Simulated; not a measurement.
Bulk modulus (GPa) of elemental solids other than molecular ones (37 solids), computed with PBE (plane waves, PAW) and with r²SCAN+rVV10 (PAW). The set holds measured phases with no doubt noted on the run or the magnetic state but for the caveats below. 1 more of the class have both values but aren't in it, for one of these reasons: built or high-temperature cells, doubts on the run or the magnetic state, unlike cells, values of zero, layered or molecular crystals. Solids without a value at one level (not run, failed, or a magnetic order lost), or held back for tests, aren't counted.

Every twentieth of the way through the set, in order of the shift (worked out from unrounded values):

| solid | PBE | r²SCAN+rVV10 | shift (%) |
|---|---|---|---|
| bcc Fe | 197 | 177 | -9.9 |
| bcc Ba | 8.70 | 8.58 | -1.3 |
| bcc Rb | 2.78 | 2.79 | +0.1 |
| bcc Cs | 1.96 | 1.98 | +1.0 |
| fcc Sr | 11.6 | 11.9 | +2.7 |
| bcc Nb | 169 | 176 | +4.4 |
| hcp Hf | 107 | 112 | +4.9 |
| bcc Ta | 194 | 205 | +5.5 |
| hcp Ti | 112 | 119 | +6.6 |
| bcc Mo | 259 | 277 | +6.8 |
| bcc V | 182 | 197 | +8.1 |
| diamond-structure Si | 88.7 | 98.5 | +11.0 |
| hcp Ru | 311 | 347 | +11.5 |
| fcc Ir | 347 | 389 | +12.1 |
| fcc Ni | 197 | 227 | +14.8 |
| fcc Au | 139 | 167 | +19.5 |
| fcc Cu | 141 | 170 | +21 |
| fcc Al | 76.9 | 93.8 | +22 |
| fcc Ag | 91.5 | 113 | +24 |
| grey tin (α-Sn) | 35.1 | 45.2 | +29 |
| hcp Cd | 38.4 | 52.1 | +36 |

The shift from PBE to r²SCAN+rVV10 has a median of +8.1 %, and eight in ten lie between 0.0 % and +24 %; r²SCAN+rVV10 is the larger in 33 and the smaller in 4 of 37. Each level is at its own cell, so the shift holds the change of volume too.

The program's runs of these crystals have no spin polarisation, but for bcc Fe, hcp Co, fcc Ni. Meta-GGAs and exact exchange favour moments, which can bear on fcc Pd, bcc Fe, bcc V, hcp Co, hcp Ti, fcc Rh, fcc Ni.

Density-functional runs with spin start from parallel moments for bcc Fe, parallel moments for hcp Co, parallel moments for fcc Ni.

Spin–orbit coupling is left out, also for the solids with elements from indium on (bcc Ta, body-centred tetragonal In, bcc Ba, white tin (β-Sn), grey tin (α-Sn), bcc W, fcc Ir, hcp Re, bcc Cs, hcp Hf and 2 more); its size isn't shown.

In the program's fits of the non-cubic solids, shape and atoms are relaxed at each volume.

Caveats cover the rows that aren't shown too.

Each level is taken at its own relaxed cell. Caveats: the gap of the solid is closed in this run (PBE: diamond-structure Ge). The program's density-functional and Hartree–Fock values are scalar-relativistic unless marked +SOC, with PAW data made under PBE.
